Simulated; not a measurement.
# One shape, several levels: doublet [SiH3]2+

We compute a comparison of 6 runs (UBHLYP/3-21G, UPBE/3-21G, UBCCD(T)/3-21G, UCCSDT/3-21G, UCCSDT(Q)/6-31G*, UCCSD(T)/6-31G*) of doublet [SiH3]2+. 

The calculation is run with an electronic-structure code.

2 further runs of the same task are left out: 2 that didn't finish.

### 1 Starting point

The species is [SiH3]2+ (4 atoms), meant as a doublet with charge +2. SMILES of the parent species: `[SiH3+]`. The shape is that of a PBE0-D4/def2-TZVP optimisation. That shape belongs to the parent species and isn't relaxed for this state.

Bond lengths: Si1–H2 1.472 Å, Si1–H3 1.472 Å, Si1–H4 1.472 Å. Angles: H2–Si1–H3 120.0°, H2–Si1–H4 120.0°, H3–Si1–H4 120.0°.

### 2 A single-point energy at UBHLYP/3-21G (run 1)

The input, input.yaml:

```yaml
crystal:
  periodic: [false, false, false]
  atoms:
    - symbol: Si
      position_ang: [-0.000000, -0.000000, 0.000000]
    - symbol: H
      position_ang: [0.686900, 0.675400, 1.113000]
    - symbol: H
      position_ang: [-0.118400, -1.467200, -0.009900]
    - symbol: H
      position_ang: [-0.568500, 0.791700, -1.103100]
basis:
  gaussian:
    orbitals: 3-21G.json
hamiltonian:
  xc: {name: BHLYP}
total_charge: 2
accuracy: high
magnetization:
  spin_polarized: true
  initial_magnetization: 1
```

The basis set 3-21G is read from a file made from the Basis Set Exchange's data (not shown).

Launch:

```console
$ dft run input.yaml --threads 1 --pin off --max-ram 2610MiB --events-out events.jsonl --progress --plain --runs-dir runs
```

The log of the run:

```text
Warning: RAYON_NUM_THREADS=1 ignored (pool sized by the plan → 1); use --threads N
Functional definition: BHLYP
  name "BHLYP"
  parameter a = 0.5
  exchange = (1 - a)*b88_x + a*exact_x
  correlation = lyp_c
377 factors; integrals over basis functions are off by at most 3.3e-9 eV
mean field evaluation 1: about -7853.2268 eV, gradient 5.6e0 eV
mean field evaluation 2: about -7853.5085 eV, gradient 1.3e0 eV
mean field evaluation 4: about -7853.5368 eV, gradient 1.0e-1 eV
mean field evaluation 8: about -7853.5250 eV, gradient 7.8e-3 eV
mean field evaluation 16: about -7853.5369 eV, gradient 1.9e-1 eV
mean field evaluation 32: about -7853.5324 eV, gradient 1.8e-1 eV
mean field -7853.53962075 eV, -288.6122577421 hartree, gradient 4.9e-8 eV, S^2 0.774713; 2 other end points of the search recorded, 0 dependent functions left out
reference -7853.53963946 eV, -288.6122584298 hartree; 8, 7 occupied and 11, 12 virtual orbitals, 377 factors
Total energy: -7853.53963946 eV, -288.6122584298 hartree
```

Run time: 8.1 s. Hardware: 1 thread of Arm Neoverse V1, shared host; peak memory 0.11 GiB.

### 3 A single-point energy at UPBE/3-21G (run 2)

input.yaml, as its differences from that of step 2:

```diff
@@ -14,6 +14,3 @@
     orbitals: 3-21G.json
-hamiltonian:
-  xc: {name: BHLYP}
 total_charge: 2
-accuracy: high
 magnetization:
@@ -21 +18,4 @@
   initial_magnetization: 1
+hamiltonian:
+  xc: pbe
+accuracy: high
```

The basis set 3-21G is read from a file made from the Basis Set Exchange's data (not shown).

Launch:

```console
$ dft run input.yaml --threads 1 --pin off --max-ram 2610MiB --events-out events.jsonl --progress --plain --runs-dir runs
```

The log of the run:

```text
Warning: RAYON_NUM_THREADS=1 ignored (pool sized by the plan → 1); use --threads N
Functional definition: PBE
  name "PBE"
  parameter kappa = 0.804
  parameter beta = 0.06672455060314922
  exchange = pbe_x(kappa = kappa, mu = beta*pi^2/3)
  correlation = pbe_c(beta = beta)
377 factors; integrals over basis functions are off by at most 3.3e-9 eV
mean field evaluation 1: about -7848.7498 eV, gradient 7.1e0 eV
mean field evaluation 2: about -7847.9554 eV, gradient 1.1e1 eV
mean field evaluation 4: about -7848.7540 eV, gradient 6.3e0 eV
mean field evaluation 8: about -7849.0108 eV, gradient 4.2e0 eV
mean field evaluation 16: about -7849.2120 eV, gradient 7.9e-9 eV
mean field evaluation 32: about -7849.2118 eV, gradient 2.8e-8 eV
mean field -7849.21198853 eV, -288.4532201916 hartree, gradient 1.1e-8 eV, S^2 0.754066; 4 other end points of the search recorded, 0 dependent functions left out
reference -7849.21199087 eV, -288.4532202775 hartree; 8, 7 occupied and 11, 12 virtual orbitals, 377 factors
Total energy: -7849.21199087 eV, -288.4532202775 hartree
```

Run time: 2.6 s. Hardware: 1 thread of Arm Neoverse V1, shared host; peak memory 0.11 GiB.

Runs 3 to 4 aren't shown in full; the table further down has their settings and results.

### 4 A single-point energy at UCCSDT(Q)/6-31G(d) (spherical functions) (run 5)

The input, input.yaml:

```yaml
basis:
  gaussian: {orbitals: 6-31G_st_-spherical.json}
crystal:
  periodic: [false, false, false]
  atoms:
    - {symbol: Si, position_ang: [-0.000000, -0.000000, 0.000000]}
    - {symbol: H, position_ang: [0.686900, 0.675400, 1.113000]}
    - {symbol: H, position_ang: [-0.118400, -1.467200, -0.009900]}
    - {symbol: H, position_ang: [-0.568500, 0.791700, -1.103100]}
total_charge: 2
magnetization: {spin_polarized: true, initial_magnetization: 1}
correlation: {method: ccsdt_q, frozen_orbitals: {H: 0, Si: 5}}
accuracy: high
scf: {omitted_lower_state_checks: [cluster_reference, increment]}
```

The basis set 6-31G* is read from a file made from the Basis Set Exchange's data (not shown).

Launch:

```console
$ dft run input.yaml --threads 1 --pin off --max-ram 2610MiB --events-out events.jsonl --progress --plain --runs-dir runs
```

The log of the run:

```text
Warning: RAYON_NUM_THREADS=1 ignored (pool sized by the plan → 1); use --threads N
[... 14 lines left out ...]
5 core orbitals not correlated: weight in the atoms' cores, before any rotation towards them, 1.000 or more for the frozen orbitals, at most 0.000 for the correlated occupied ones
[... 34 lines left out ...]
Total energy: -7881.97817380 eV, -289.6573552905 hartree
Checks for a lower state left out: cluster_reference, increment
```

Run time: 1.9 s. Hardware: 1 thread of Arm Neoverse V1, shared host.

### 5 A single-point energy at UCCSD(T)/6-31G(d) (spherical functions) (run 6)

The input, run.yaml:

```yaml
crystal:
  periodic: [false, false, false]
  atoms:
    - symbol: Si
      position_ang: [-0.000000, -0.000000, 0.000000]
    - symbol: H
      position_ang: [0.686900, 0.675400, 1.113000]
    - symbol: H
      position_ang: [-0.118400, -1.467200, -0.009900]
    - symbol: H
      position_ang: [-0.568500, 0.791700, -1.103100]
basis:
  gaussian: {orbitals: 6-31G_st_-spherical.json}
total_charge: 2
magnetization: {spin_polarized: true, initial_magnetization: 1}
correlation: {method: ccsd_t, frozen_orbitals: {H: 0, Si: 5}}
accuracy: high
scf: {omitted_lower_state_checks: [cluster_reference, increment]}
```

The basis set 6-31G* is read from a file made from the Basis Set Exchange's data (not shown).

Launch:

```console
$ dft run run.yaml --threads 1 --pin off --max-ram 2610MiB --events-out events.jsonl --progress --plain --runs-dir runs
```

The log of the run:

```text
Warning: RAYON_NUM_THREADS=1 ignored (pool sized by the plan → 1); use --threads N
[... 14 lines left out ...]
5 core orbitals not correlated: weight in the atoms' cores, before any rotation towards them, 1.000 or more for the frozen orbitals, at most 0.000 for the correlated occupied ones
[... 28 lines left out ...]
Total energy: -7881.96417207 eV, -289.6568407364 hartree
Checks for a lower state left out: cluster_reference, increment
```

It took 0.62 s on 1 thread of Arm Neoverse V1, shared host.

### 6 Overview of the runs

```
run                                   level  frozen core orbitals  energy (Eh)   ⟨S²⟩  wall time
  1                            UBHLYP/3-21G                     –  -288.612258  0.775      8.1 s
  2                              UPBE/3-21G                     –  -288.453220  0.754      2.6 s
  3                          UBCCD(T)/3-21G                     5  -288.113661  0.810     0.76 s
  4                            UCCSDT/3-21G                     5  -288.114056  0.810      1.1 s
  5  UCCSDT(Q)/6-31G* (spherical functions)                     5  -289.657355  0.812      1.9 s
  6   UCCSD(T)/6-31G* (spherical functions)                     5  -289.656841  0.812     0.62 s
```

### 7 What came out

```
                                          quantity          value
                               run 6: total energy  -289.65684 Eh
run 6: correlation energy (5 core orbitals frozen)      -71.1 mEh
                             run 6: (T) correction      -1.13 mEh
          run 6: ⟨S²⟩ of the reference determinant          0.812
                              run 6: T1 diagnostic          0.024
```

Totals of different functionals can't be ranked against each other. All runs together took 15 s, the longest 8.1 s.
